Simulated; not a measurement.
A nudged elastic band was laid between two geometries of CH5Al (7 atoms, charge 0, multiplicity 1).

Theory: RKS B3LYP-D4/def2-SVPD.

| Item | Value |
| --- | --- |
| movable images | 7 |
| climbing image | yes |
| spring | 5.0 eV/Å² |
| optimiser | quadratic models (default) |
| start path | through a guess of the saddle point |
| force threshold | 0.05 eV/Å |
| iteration limit | 60 |
| end points | relaxed |

First end point:

```xyz
7
Properties=species:S:1:pos:R:3
Al 0.234 0.001 0.122
H 0.218 -0.001 1.710
H 1.630 -0.002 -0.634
C -1.463 0.003 -0.863
H -2.048 -0.904 -0.631
H -2.096 0.854 -0.558
H -1.341 0.049 -1.956
```

Last end point:

```xyz
7
Properties=species:S:1:pos:R:3
Al 0.387 0.068 -1.851
H 0.474 -0.046 1.436
H 1.219 -0.025 1.288
C -1.449 0.010 -1.043
H -1.616 -0.902 -0.439
H -1.647 0.872 -0.379
H -2.234 0.023 -1.822
```

Task: What changes between the two ends?

Result: Bonds broken: Al1–H2, Al1–H3. Bonds formed: H2–H3. CH5Al becomes CH3Al + H2.

Task: Give the energies along the band, and the barrier.

Result: The forces met the threshold. The highest image is number 4 of 0 to 8, 2.90 eV above the first end and 1.61 eV above the last; the last end lies 1.29 eV above the first. Neighbouring images differ by up to 1.2 eV, so the band resolves the path poorly. A vibrational analysis at the climbing image gives one clearly imaginary mode, 1307i cm⁻¹: a first-order saddle point. The orbitals stay closed-shell, which can raise the energy where a bond breaks towards radicals; this wasn't checked here.

| image | path coordinate (Å) | energy (eV) | Al1–H2 (Å) | Al1–H3 (Å) | H2–H3 (Å) |
| --- | --- | --- | --- | --- | --- |
| 0 | 0.00 | 0.00 | 1.59 | 1.59 | 2.74 |
| 1 | 0.48 | 0.10 | 1.58 | 1.59 | 2.65 |
| 2 | 0.96 | 0.57 | 1.56 | 1.57 | 2.32 |
| 3 | 1.44 | 1.82 | 1.62 | 1.54 | 1.84 |
| 4 | 1.92 | 2.90 | 1.85 | 1.59 | 1.36 |
| 5 | 2.37 | 1.91 | 2.09 | 1.82 | 0.89 |
| 6 | 2.82 | 1.39 | 2.55 | 2.30 | 0.77 |
| 7 | 3.27 | 1.30 | 2.97 | 2.74 | 0.76 |
| 8 | 3.72 | 1.29 | 3.29 | 3.25 | 0.76 |

Task: What is the geometry of the highest image?

Result: 
```xyz
7
Properties=species:S:1:pos:R:3
Al 0.457 0.022 -0.677
H 0.332 -0.026 1.169
H 1.519 0.006 0.502
C -1.503 0.004 -0.926
H -1.933 -0.905 -0.477
H -1.961 0.863 -0.413
H -1.778 0.037 -1.989
```

The run took 96 s on 2 threads of Arm Neoverse V1, on a shared host, peak memory 0.14 GiB.
